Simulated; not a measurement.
Reaction: C2H5N (SMILES C1CN1) → C2H4N (SMILES C1N[CH]1, doublet) + H (doublet) (the C-H bond breaks)
Each species at its own B3LYP-D3(BJ)/def2-TZVP minimum.

Total energies in hartree. Open shells are spin-unrestricted; no spin-orbit coupling. Cores are frozen in correlated methods. No relativity. For partners of very few electrons the exact lower level stands in for a higher one.

| species | HF/cc-pVTZ | CCSD(T)/cc-pVTZ | HF/cc-pVQZ | CCSD(T)/cc-pVQZ | CCSD(T)/cc-pVDZ | CCSDT(Q)/cc-pVDZ |
|---|---|---|---|---|---|---|
| 1: C2H5N (SMILES C1CN1) | -133.08993 | -133.68935 | -133.09931 | -133.73008 | -133.54656 | -133.54816 |
| 2: C2H4N (SMILES [CH]1CN1, doublet) | -132.44916 | -133.01189 | -132.45850 | -133.05161 | -132.87527 | -132.87709 |
| 3: H (doublet) | -0.49981 | -0.49981 | -0.49995 | -0.49995 | -0.49928 | -0.49928 |

Problem. Work out the bond dissociation energy (enthalpy at 298 K, B3LYP-D3(BJ) rigid-rotor harmonic-oscillator terms) in kcal/mol: take Hartree-Fock from cc-pVQZ, extrapolate the CCSD(T) correlation energy as X^-3 (X = 3, 4), and add CCSDT(Q) - CCSD(T) in cc-pVDZ. The further terms named in the bracket sum to -0.01165 hartree. 1 hartree = 627.51 kcal/mol.

Solution. 
Species 1: correlation (64·(-0.63077) - 27·(-0.59942))/37 = -0.65365; step -0.00160; E1 = -133.09931 + (-0.65365) + (-0.00160) = -133.75456
Species 2: correlation (64·(-0.59311) - 27·(-0.56273))/37 = -0.61528; step -0.00182; E2 = -132.45850 + (-0.61528) + (-0.00182) = -133.07560
Species 3: correlation (64·(0.00000) - 27·(0.00000))/37 = 0.00000; step +0.00000; E3 = -0.49995 + (0.00000) + (+0.00000) = -0.49995
-1·E1 +1·E2 +1·E3 -0.01165 = 0.16736 hartree = 105.0 kcal/mol.
